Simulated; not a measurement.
**How far each method lies from UCCSDT(Q) for [NH2···H···F], doublet**

Geometry: a point of a hydrogen-transfer path between rigid fragments, not a stationary point.

```xyz
5

N    -1.3226   -0.0158   -0.0246
H    -1.6199    0.9520   -0.0246
H    -1.6199   -0.4181    0.8556
H    -0.3101   -0.0158   -0.0246
F     1.1634   -0.0158   -0.0246
```

Basis cc-pVDZ. Correlated methods freeze the noble-gas cores, which leaves 15 electrons in 41 orbitals. Prefix R: restricted or restricted open-shell reference; prefix U: unrestricted. Active spaces: pair = (3e, 3o) about the gap; valence = (15e, 11o) chosen from the atoms' valence shells.

Full CI isn't at hand for all of this; UCCSDT(Q) serves as the reference, and is uncertain by about the last step of the cluster series. The frozen core follows each run's orbitals, which can shift R against U totals by a few meV.

For open shells CISD is restricted-active-space CI with the open shells as a complete middle space.

- UHF ⟨S²⟩: 0.758
- T1 diagnostic (RCCSD): 0.0441
- largest doubles amplitude (RCCSD): 0.047
- T1 diagnostic (UCCSD): 0.0381

```csv
level,E − E(UCCSDT(Q)) (kJ/mol),share of correlation (%),wall time
RHF,989.7,0.00,–
UHF,976.9,1.30,–
RMP2,98.3,90.07,–
UMP2,96.9,90.21,–
CISD,94.4,90.46,7 s
RCCSD,19.2,98.06,–
UCCSD,19.1,98.07,–
RCCSD(T),3.5,99.64,17 s
UCCSD(T),3.4,99.66,18 s
BCCD(T),3.3,99.66,12 s
RCCSDT,1.6,99.83,–
UCCSDT,1.6,99.84,–
RCCSDT(Q),0.2,99.98,1.7 min
CASSCF (pair space),940.6,4.96,–
NEVPT2 (pair space),96.6,90.24,3.2 s
CASSCF (valence space),791.0,20.08,–
NEVPT2 (valence space),149.3,84.92,7.5 s
```

The correlation energy at UCCSDT(Q), counted from RHF, is -10.258 eV. That run took 89 s on 1 thread of Arm Neoverse V1, shared host.

Times hold each run's SCF and search for its determinant on a shared host, so for small cases they say little of a method's own cost; they ran on 1 thread of Arm Neoverse V1.

Natural occupations of CASSCF (valence space) about the gap: 1.998 1.979 1.978 1.977 1.002 0.023 0.022 0.022; effectively unpaired electrons, Σ n²(2−n)², 1.01.
